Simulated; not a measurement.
CH6NPS, SMILES `NCSP`, 10 atoms. The species carries charge 0 and has multiplicity 1. All runs use 2 threads of an Arm Neoverse V1 on a shared host. Correlated methods freeze the cores.

(1) Give the basis size and wall time and peak host memory of each of these runs. RKS PBE0-D4/def2-TZVPP energy; RKS PBE0-D4/def2-QZVPP energy; direct RPA on PBE orbitals/def2-TZVPP energy; RKS B97M-V/def2-TZVPP energy; RKS PBE0-D4/def2-TZVP frequencies; RKS HSE06 (plane-wave form)-D4/def2-TZVPP energy; RHF-CCSD(T)/def2-SVP energy; RHF-CCSD(T)/def2-TZVPP energy; RKS PBE0-D4/def2-SVP energy; RKS BLYP-D4/def2-TZVPP energy; RKS ωB97M-V/def2-SVP energy; RHF-MP2/def2-QZVPP energy. (Best estimate.)

Answers

(1) Computed: Other jobs shared the machine, so times are rough.

```json
{"level": "RKS PBE0-D4/def2-SVP", "job": "energy", "functions": "94", "wall time": "1.6 s", "peak host memory (GiB)": "0.17"}
{"level": "RKS BLYP-D4/def2-TZVPP", "job": "energy", "functions": "230", "wall time": "3.1 s", "peak host memory (GiB)": "0.28"}
{"level": "RHF-CCSD(T)/def2-SVP", "job": "energy", "functions": "94", "wall time": "4.5 s", "peak host memory (GiB)": "0.32"}
{"level": "RKS PBE0-D4/def2-TZVPP", "job": "energy", "functions": "230", "wall time": "4.5 s", "peak host memory (GiB)": "0.52"}
{"level": "RKS HSE06 (plane-wave form)-D4/def2-TZVPP", "job": "energy", "functions": "230", "wall time": "4.7 s", "peak host memory (GiB)": "0.54"}
{"level": "RKS ωB97M-V/def2-SVP", "job": "energy", "functions": "94", "wall time": "7.5 s", "peak host memory (GiB)": "0.26"}
{"level": "direct RPA on PBE orbitals/def2-TZVPP", "job": "energy", "functions": "230", "wall time": "7.5 s", "peak host memory (GiB)": "0.48"}
{"level": "RKS PBE0-D4/def2-QZVPP", "job": "energy", "functions": "434", "wall time": "14 s", "peak host memory (GiB)": "1.3"}
{"level": "RKS B97M-V/def2-TZVPP", "job": "energy", "functions": "230", "wall time": "15 s", "peak host memory (GiB)": "0.35"}
{"level": "RHF-MP2/def2-QZVPP", "job": "energy", "functions": "434", "wall time": "31 s", "peak host memory (GiB)": "2.3"}
{"level": "RHF-CCSD(T)/def2-TZVPP", "job": "energy", "functions": "230", "wall time": "2.3 min", "peak host memory (GiB)": "3.8"}
{"level": "RKS PBE0-D4/def2-TZVP", "job": "frequencies", "functions": "172", "wall time": "3.3 min", "peak host memory (GiB)": "0.4"}
```
